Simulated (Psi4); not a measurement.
**C2H6Si (SMILES CC[SiH]) at wB97X-V/cc-pVDZ**

What is the vertical singlet–triplet gap of C2H6Si at wB97X-V/cc-pVDZ? 

The calculation is run with Psi4 1.11.

**1. Starting point**

C2H6Si: 9 atoms, total charge 0, spin state singlet. As SMILES, `CC[SiH]`. The shape is that of a PBE0-D4/def2-TZVP optimisation. This is one conformer, not always the lowest.

Bond lengths: C1–C2 1.523 Å, C2–Si3 1.891 Å, C1–H4 1.094 Å, C1–H5 1.093 Å, C1–H6 1.092 Å, C2–H7 1.095 Å, C2–H8 1.111 Å, Si3–H9 1.532 Å. Some angles: C1–C2–Si3 121.0°, C1–C2–H7 111.7°, C1–C2–H8 109.8°, Si3–C2–H7 110.3°, Si3–C2–H8 97.9°, C2–C1–H4 112.0°, C2–C1–H5 111.1°, C2–C1–H6 111.0°, C2–Si3–H9 94.7°, H7–C2–H8 104.1°.

**2. The energy at wB97X-V/cc-pVDZ**

The input, c2h6si.json:

```json
{
 "schema_name": "qcschema_input",
 "schema_version": 1,
 "molecule": {
  "schema_name": "qcschema_molecule",
  "schema_version": 2,
  "symbols": ["C", "C", "Si", "H", "H", "H", "H", "H", "H"],
  "geometry": [-1.12174143, 0.93654827, -1.06334889, 0.80011004, -1.06542759, -0.30027748, 2.78753501, -0.67784476, 2.64315993, -2.28448991, 0.32711159, -2.66016747, -0.18519316, 2.68908028, -1.62610933, -2.37803136, 1.39140535, 0.50928119, 1.98610216, -1.63423515, -1.89785195, -0.19464179, -2.83024282, 0.25208947, 0.75796915, 0.77592155, 4.11072124],
  "molecular_charge": 0,
  "molecular_multiplicity": 1,
  "fix_symmetry": "c1"
 },
 "driver": "energy",
 "model": {
  "method": "wb97x-v",
  "basis": "cc-pVDZ"
 },
 "keywords": {
  "puream": true,
  "e_convergence": 1e-09,
  "d_convergence": 1e-08,
  "scf_type": "pk",
  "dft_radial_points": 99,
  "dft_spherical_points": 590
 }
}
```

Started as:

```
psi4 --qcschema c2h6si.json -n 1 --memory 2200MB
```

stdout:

```text
[...]
  Running in c1 symmetry.
[...]
  Nuclear repulsion =   95.800476543848518
[...]
  Multiplicity = 1
[...]
  Nalpha       = 16
  Nbeta        = 16
[...]
    Number of basis functions: 76
[...]
   @RKS iter   1:  -369.03388302998462   -5.47685e-01   6.53289e-03 ADIIS/DIIS
[...]
   @RKS iter  13:  -369.17348848616518   -7.78755e-12   6.32863e-09 DIIS
[...]
    Orbital Energies [Eh]
    ---------------------
    Doubly Occupied:
       1A    -66.157612     2A    -10.278715     3A    -10.275157
       4A     -5.393792     5A     -3.750269     6A     -3.741418
       7A     -3.737645     8A     -0.893160     9A     -0.751683
      10A     -0.598096    11A     -0.552994    12A     -0.511572
      13A     -0.481490    14A     -0.453752    15A     -0.392957
      16A     -0.309458
[...]
  @RKS Final Energy:  -369.17348848616518
   => Energetics <=
    Nuclear Repulsion Energy =             95.8004765438485180
    One-Electron Energy =                -697.0364932891623084
    Two-Electron Energy =                 256.2981626008782996
    DFT Exchange-Correlation Energy =     -24.3646965822351476
    Empirical Dispersion Energy =           0.0000000000000000
    VV10 Nonlocal Energy =                  0.1290622405054452
    Total Energy =                       -369.1734884861651835
[...]
 Multipole Moments:
 ------------------------------------------------------------------------------------
     Multipole            Electronic (a.u.)      Nuclear  (a.u.)        Total (a.u.)
 ------------------------------------------------------------------------------------
 L = 1.  Multiply by 2.5417464519 to convert [e a0] to [Debye]
 Dipole X            :          4.4653123           -4.8060404           -0.3407282
 Dipole Y            :         -1.3584950            1.3678035            0.0093084
 Dipole Z            :          3.1601704           -3.5177048           -0.3575343
 Magnitude           :                                                    0.4939769
[...]
```

The result, in JSON:

```text
{
 "driver": "energy",
 "model": {
  "method": "wb97x-v",
  "basis": "cc-pVDZ"
 },
 "success": true,
 "return_result": -369.1734884861652,
 "properties": {
  "calcinfo_nbasis": 76,
  "calcinfo_nmo": 76,
  "calcinfo_nalpha": 16,
  "calcinfo_nbeta": 16,
  "calcinfo_natom": 9,
  "nuclear_repulsion_energy": 95.80047654384852,
  "return_energy": -369.1734884861652,
  "scf_one_electron_energy": -697.0364932891623,
  "scf_two_electron_energy": 256.2981626008783,
  "scf_vv10_energy": 0.12906224050544524,
  "scf_xc_energy": -24.364696582235148,
  "scf_dipole_moment": [-0.3407281868635854, 0.009308432512606046, -0.35753433287294767],
  "scf_total_energy": -369.1734884861652,
  "scf_iterations": 13
 }
}
```

Run time: 4.4 min. Hardware: 1 thread of Intel Xeon Platinum 8259CL at 2.50GHz (Skylake/Cascade Lake), shared host; peak memory 1.5 GiB.

**3. The triplet at the same level**

The input, c2h6si.xyz:

```xyz
9
C2H6Si
C     -0.593600     0.495600    -0.562700
C      0.423400    -0.563800    -0.158900
Si     1.475100    -0.358700     1.398700
H     -1.208900     0.173100    -1.407700
H     -0.098000     1.423000    -0.860500
H     -1.258400     0.736300     0.269500
H      1.051000    -0.864800    -1.004300
H     -0.103000    -1.497700     0.133400
H      0.401100     0.410600     2.175300
```

The input, job.py:

```python
import psi4

psi4.set_memory(2200000000)
psi4.set_num_threads(1)
psi4.set_output_file('psi4.out', False)

with open('c2h6si.xyz') as f:
    atoms = ''.join(f.readlines()[2:])
m = psi4.geometry('0 3\n' + atoms + 'symmetry c1\nno_reorient\nno_com')

options = {'basis': 'cc-pVDZ', 'reference': 'uks', 'puream': True, 'e_convergence': 1e-09, 'd_convergence': 1e-08, 'scf_type': 'pk', 'dft_radial_points': 99, 'dft_spherical_points': 590, 'maxiter': 100}
psi4.set_options(options)

E = psi4.energy("wb97x-v")
print('E =', round(E, 9))
```

Started as:

```
python job.py
```

psi4.out:

```text
[...]
  Running in c1 symmetry.
[...]
  Nuclear repulsion =   95.800476581944153
[...]
  Multiplicity = 3
[...]
  Nalpha       = 17
  Nbeta        = 15
[...]
    Number of basis functions: 76
[...]
   @UKS iter   1:  -368.97026253209947   -4.84064e-01   6.61565e-03 ADIIS/DIIS
[...]
   @UKS iter  14:  -369.12083712024895   -5.91172e-12   8.13295e-09 DIIS
[...]
   @S^2 Observed:                2.001714707E+00
[...]
    Orbital Energies [Eh]
    ---------------------
    Alpha Occupied:
       1A    -66.157778     2A    -10.286199     3A    -10.283583
       4A     -5.396992     5A     -3.749147     6A     -3.748864
       7A     -3.744847     8A     -0.897898     9A     -0.756082
      10A     -0.617561    11A     -0.556938    12A     -0.522982
      13A     -0.486742    14A     -0.456397    15A     -0.403342
      16A     -0.358765    17A     -0.259387
    Alpha Virtual:
      18A      0.105014    19A      0.153896    20A      0.174125
      21A      0.200570    22A      0.204543    23A      0.234909
      24A      0.241975    25A      0.298951    26A      0.368989
[...]
  @UKS Final Energy:  -369.12083712024895
   => Energetics <=
    Nuclear Repulsion Energy =             95.8004765819441531
    One-Electron Energy =                -696.9060822058916074
    Two-Electron Energy =                 256.2082567253435741
    DFT Exchange-Correlation Energy =     -24.3521436651741219
    Empirical Dispersion Energy =           0.0000000000000000
    VV10 Nonlocal Energy =                  0.1286554435290517
    Total Energy =                       -369.1208371202489502
[...]
 Multipole Moments:
 ------------------------------------------------------------------------------------
     Multipole            Electronic (a.u.)      Nuclear  (a.u.)        Total (a.u.)
 ------------------------------------------------------------------------------------
 L = 1.  Multiply by 2.5417464519 to convert [e a0] to [Debye]
 Dipole X            :        -34.8646584           34.7974169           -0.0672416
 Dipole Y            :          9.3749416           -9.5440618           -0.1691202
 Dipole Z            :        -27.8357156           27.5104440           -0.3252716
 Magnitude           :                                                    0.3727260
[...]
```

The script printed:

```text
E = -369.12083712
```

It took 4.9 min on 1 thread of Intel Xeon Platinum 8259CL at 2.50GHz (Skylake/Cascade Lake), shared host; peak memory 1.5 GiB.

**4. What came out**

At wB97X-V/cc-pVDZ:

| quantity | value |
| --- | --- |
| singlet: total energy | -369.17349 Eh |
| singlet: dipole moment | 1.26 D |
| singlet: HOMO energy | -8.42 eV |
| singlet: LUMO energy | -0.25 eV |
| singlet: HOMO–LUMO gap | 8.17 eV |
| triplet: total energy | -369.12084 Eh |
| triplet: dipole moment | 0.95 D |
| triplet: HOMO energy (highest over α and β) | -7.06 eV |
| triplet: LUMO energy (lowest over α and β) | -1.78 eV |
| triplet: ⟨S²⟩ | 2.002 |
| vertical energy of the triplet above the singlet | 1.433 eV |

**Reading.** At this shape the triplet lies 1.43 eV (138 kJ/mol) above the singlet.
